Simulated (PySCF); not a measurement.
# The electron affinity along the halogens

Calculated with PySCF 2.14 from differences of total energies of unrestricted determinants, without spin-orbit coupling. Values in eV. The last column holds reference values (measured affinities from photodetachment; the arrow runs from anion to atom). Unmarked ones compare directly (S terms, centres of terms, or small fine structure); those marked * lie between the lowest fine-structure levels and include a spin-orbit shift.

```csv
element,configurations,PBE,PBE0,SCS-MP2 (valence),MP2 (valence and next inner shell),SCS-MP2 (valence and next inner shell),CCSD(T) (valence),reference
"F (aug-cc-pwCVTZ, non-relativistic)",[Ne] → [He] 2s2 2p5,3.654,3.243,3.458,3.649,3.460,3.315,3.401
"Cl (aug-cc-pwCVTZ, non-relativistic)",[Ar] → [Ne] 3s2 3p5,3.651,3.568,3.534,3.642,3.541,3.502,3.613 *
"Br (aug-cc-pwCVTZ-PP with ECP10MDF, ECP)",[Kr] → [Ar] 3d10 4s2 4p5,3.435,3.391,3.321,3.445,3.349,3.332,3.364 *
"I (aug-cc-pwCVTZ-PP with ECP28MDF, ECP)",[Xe] → [Kr] 4d10 5s2 5p5,3.237,3.228,3.125,3.280,3.183,3.145,3.059 *
"At (aug-cc-pwCVTZ-PP with ECP60MDF, ECP)",[Rn] → [Xe] 4f14 5d10 6s2 6p5,3.059,3.041,2.911,3.099,2.995,2.952,2.416 *
```

The highest occupied level of the anion is positive for F⁻ at PBE; Cl⁻ at PBE; Br⁻ at PBE, so there the basis helps to hold the electron.

"Valence" correlates the outer s and p shells and, in groups 3 to 12 and the f block, the outer d or f shell, open or full, or the next shell where the ion has no valence electron left; the wider scheme adds the next inner shell.
